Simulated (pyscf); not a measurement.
CH₄ + Br• → H₃C–Br + H•, a substitution at C (doublet surface; C–H broken, Br–C formed). Single points on ωB97X-D3(BJ)/def2-SVP structures (PySCF, gas phase). Correlated levels are frozen-core, on RHF or UHF. ΔMP2 is the change of the MP2 total energy from the triple- to the quadruple-zeta basis. Energies in kJ/mol from the separated reactants.

Small-basis levels: PySCF, no dispersion term, spherical d functions. Open shells are spin-unrestricted. 

Question: Quick B3LYP/6-31G*+LANL2DZ single points give ΔE‡ = 224.0 kJ/mol and ΔE = +197.8 kJ/mol. What does CCSD(T)/def2-TZVPP + ΔMP2(QZVPP) give, and how far is the quick result from it?

Answer: CCSD(T)/def2-TZVPP + ΔMP2(QZVPP) gives ΔE‡ = 203.0 kJ/mol and ΔE = +147.8 kJ/mol. B3LYP/6-31G*+LANL2DZ lies 21.0 kJ/mol over it in the barrier and 50.0 kJ/mol over it in the reaction energy, so on this step it does not hold to within 12.6 kJ/mol. CCSD(T)/def2-TZVPP + ΔMP2(QZVPP) has limits of its own. This is the saddle that the search found; another between the same sides may lie lower. The angle at the attacked C is 180°. The CCSD(T) − MP2 part came from the unnamed code, without density fitting, on the same reference. The frozen core leaves the outer d or s,p core shells of the metals and heavy elements correlated in the MP2 and CC values, and def2-TZVPP describes them poorly, which can shift differences by a few kcal/mol. Left out: the spin-orbit lowering of Br, which is large for Br, Se, Te and I. In the def2 sets elements up to Kr have no core potential.
